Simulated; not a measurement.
# singlet [BH2]+: levels of theory compared

Aim: a comparison of 6 runs (HSE06/6-311G**, PBE/6-311G**, r2SCAN/6-311G**, revPBE/6-311G**, RPA@PBE/6-311G**, CCSD/6-311G**) of singlet [BH2]+. 

Program for the calculation: unnamed code.

58 further runs of the same task are left out: 58 set aside as unsound or not needed.

### 1 The molecule

[BH2]+: 3 atoms, total charge +1, spin state singlet. As SMILES of the parent species, `[BH2]`. Geometry: relaxed at GFN2-xTB. That shape belongs to the parent species and isn't relaxed for this state.

Bond lengths: B1–H2 1.159 Å, B1–H3 1.159 Å. Angles: H2–B1–H3 128.4°.

### 2 The energy at HSE06/6-311G(d,p) (run 1)

File molecule.yaml:

```yaml
crystal:
  periodic: [false, false, false]
  atoms:
    - {symbol: B, position_ang: [0.262840, -0.166230, 0.128640]}
    - {symbol: H, position_ang: [0.280020, 0.985320, 0.260980]}
    - {symbol: H, position_ang: [-0.542860, -0.819090, -0.389630]}
basis:
  gaussian:
    orbitals: 6-311G_st__st_.json
total_charge: 1
accuracy: high
hamiltonian:
  xc: {name: HSE06}
```

The basis set 6-311G** is read from a file made from the Basis Set Exchange's data (not shown).

On the command line:

```sh
dft run molecule.yaml --threads 1 --pin off --max-ram 2610MiB --events-out events.jsonl --progress --plain --runs-dir runs
```

The log of the run:

```text
Warning: RAYON_NUM_THREADS=1 ignored (pool sized by the plan → 1); use --threads N
Functional definition: HSE06
  name "HSE06"
  parameter a = 0.25
  parameter omega = 0.11/bohr
  exchange = pbe_x - a*pbe_x_sr(omega) + a*exact_x_sr(omega)
  correlation = pbe_c
533 factors; integrals over basis functions are off by at most 6.2e-9 eV
57 factors; integrals over basis functions are off by at most 2.0e-9 eV
mean field evaluation 1: about -694.6274 eV, gradient 1.3e1 eV
mean field evaluation 2: about -695.1700 eV, gradient 4.7e0 eV
mean field evaluation 4: about -695.2445 eV, gradient 1.1e-1 eV
mean field evaluation 8: about -695.2421 eV, gradient 2.0e-4 eV
mean field -695.24209970 eV, -25.5496759120 hartree, gradient 5.0e-8 eV, S^2 0.000000; 0 other end points of the search recorded, 0 dependent functions left out
reference -695.24210215 eV, -25.5496760020 hartree; 3, 3 occupied and 27, 27 virtual orbitals, 533 factors
Total energy: -695.24210215 eV, -25.5496760020 hartree
```

Wall time 0.68 s (1 thread of Arm Neoverse V1, shared host).

### 3 A single-point energy at PBE/6-311G(d,p) (run 2)

File input.yaml:

```yaml
crystal:
  periodic: [false, false, false]
  atoms:
    - symbol: B
      position_ang: [0.262840, -0.166230, 0.128640]
    - symbol: H
      position_ang: [0.280020, 0.985320, 0.260980]
    - symbol: H
      position_ang: [-0.542860, -0.819090, -0.389630]
basis:
  gaussian: {orbitals: 6-311G_st__st_.json}
total_charge: 1
hamiltonian: {xc: {name: PBE}}
accuracy: high
```

The basis set 6-311G** is read from a file made from the Basis Set Exchange's data (not shown).

On the command line:

```sh
dft run input.yaml --threads 1 --pin off --max-ram 2610MiB --events-out events.jsonl --progress --plain --runs-dir runs
```

The log of the run:

```text
Warning: RAYON_NUM_THREADS=1 ignored (pool sized by the plan → 1); use --threads N
Functional definition: PBE
  name "PBE"
  parameter kappa = 0.804
  parameter beta = 0.06672455060314922
  exchange = pbe_x(kappa = kappa, mu = beta*pi^2/3)
  correlation = pbe_c(beta = beta)
533 factors; integrals over basis functions are off by at most 6.2e-9 eV
mean field evaluation 1: about -693.8039 eV, gradient 1.7e1 eV
mean field evaluation 2: about -694.5894 eV, gradient 9.6e0 eV
mean field evaluation 4: about -694.9676 eV, gradient 2.9e-1 eV
mean field evaluation 8: about -694.9649 eV, gradient 2.8e-3 eV
mean field evaluation 16: about -694.9649 eV, gradient 4.9e-9 eV
mean field -694.96490911 eV, -25.5394893456 hartree, gradient 4.8e-9 eV, S^2 0.000000; 0 other end points of the search recorded, 0 dependent functions left out
reference -694.96491156 eV, -25.5394894356 hartree; 3, 3 occupied and 27, 27 virtual orbitals, 533 factors
Total energy: -694.96491156 eV, -25.5394894356 hartree
```

It took 0.54 s on 1 thread of Arm Neoverse V1, shared host.

Runs 3 to 5 aren't shown in full; the table further down has their settings and results.

### 4 A single-point energy at CCSD/6-311G(d,p) (run 6)

Edit molecule.yaml of step 2 so:

```diff
@@ -9,5 +9,8 @@
     orbitals: 6-311G_st__st_.json
+correlation:
+  method: ccsd
+  frozen_orbitals: {B: 1, H: 0}
 total_charge: 1
 accuracy: high
-hamiltonian:
-  xc: {name: HSE06}
+scf:
+  omitted_lower_state_checks: [cluster_reference, increment]
```

The basis set 6-311G** is read from a file made from the Basis Set Exchange's data (not shown).

On the command line:

```sh
dft run molecule.yaml --threads 1 --pin off --max-ram 2610MiB --events-out events.jsonl --progress --plain --runs-dir runs
```

The log of the run:

```text
Warning: RAYON_NUM_THREADS=1 ignored (pool sized by the plan → 1); use --threads N
[... 11 lines left out ...]
1 core orbitals not correlated: weight in the atoms' cores, before any rotation towards them, 1.000 or more for the frozen orbitals, at most 0.000 for the correlated occupied ones
[... 21 lines left out ...]
Total energy: -694.40100603 eV, -25.5187662896 hartree
Checks for a lower state left out: cluster_reference, increment
```

Run time: 0.26 s. Hardware: 1 thread of Arm Neoverse V1, shared host.

### 5 The series

| run | level | frozen core orbitals | energy (Eh) | wall time |
| --- | --- | --- | --- | --- |
| 1 | HSE06/6-311G** | – | -25.549676 | 0.68 s |
| 2 | PBE/6-311G** | – | -25.539489 | 0.54 s |
| 3 | r2SCAN/6-311G** | – | -25.569353 | 1.2 s |
| 4 | revPBE/6-311G** | – | -25.588123 | 0.54 s |
| 5 | RPA@PBE/6-311G** | 1 | -25.579860 | 0.76 s |
| 6 | CCSD/6-311G** | 1 | -25.518766 | 0.26 s |

### 6 Results

| quantity | value |
| --- | --- |
| run 6: total energy | -25.51877 Eh |
| run 6: correlation energy (1 core orbital frozen) | -78.5 mEh |
| run 6: T1 diagnostic | 0.009 |

In words: Totals of different functionals can't be ranked against each other. All runs together took 4 s, the longest 1.2 s.
